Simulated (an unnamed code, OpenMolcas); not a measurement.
**From the unnamed code to OpenMolcas**

This unnamed-code job computes triplet C2HF3:

run.yaml:
```yaml
crystal:
  periodic: [false, false, false]
  atoms:
    - symbol: F
      position_ang: [-0.886000, -0.775600, 1.311900]
    - symbol: C
      position_ang: [-0.353300, 0.181600, 0.553600]
    - symbol: C
      position_ang: [0.342700, -0.121300, -0.526600]
    - symbol: F
      position_ang: [0.577800, -1.334100, -0.955300]
    - symbol: F
      position_ang: [0.885500, 0.787000, -1.303100]
    - symbol: H
      position_ang: [-0.524600, 1.198400, 0.873400]
basis:
  gaussian:
    orbitals: STO-3G
magnetization:
  spin_polarized: true
  initial_magnetization: 2
hamiltonian:
  xc: hf
accuracy: high
output: {orbitals: {seedname: orbitals}}
```

```bash
$ dft run run.yaml --threads 1 --pin off --max-ram 3480MiB --events-out events.jsonl --progress --plain --runs-dir runs
```

The coordinates come from a PBE0-D4/def2-TZVP relaxation. That shape belongs to the parent species and isn't relaxed for this state.

It gives a total energy of -369.307185 Eh.

Translate the job to OpenMolcas 26.06 as an input file of the program's own.

One way, which was run:

mol.inp:
```
* C2HF3 Hartree-Fock

&GATEWAY
 BASLIB = $CurrDir
 COORD
 6
 angstrom
 F       -0.886000      -0.775600       1.311900
 C       -0.353300       0.181600       0.553600
 C        0.342700      -0.121300      -0.526600
 F        0.577800      -1.334100      -0.955300
 F        0.885500       0.787000      -1.303100
 H       -0.524600       1.198400       0.873400
 BASIS = STO-3G
 GROUP = NoSym

&SEWARD

&SCF
 UHF
 SPIN = 3
 THRESHOLDS = 1e-10 1e-07 1e-07 1e-05
 PRORBITALS = 1 1
```

```bash
$ export MOLCAS_MEM=1860
$ pymolcas mol.inp > mol.log
```

(Basis files named in the input come from the Basis Set Exchange and aren't shown.)

Its energy is -369.307185 Eh, the same as the first but for the last digit, at most.

Wall times with 6 atoms in the input: unnamed code, 0.24 s, on one thread of Arm Neoverse V1. Time covers all that its run computed. The hosts were shared, so the times are rough. The unnamed code was a development build.
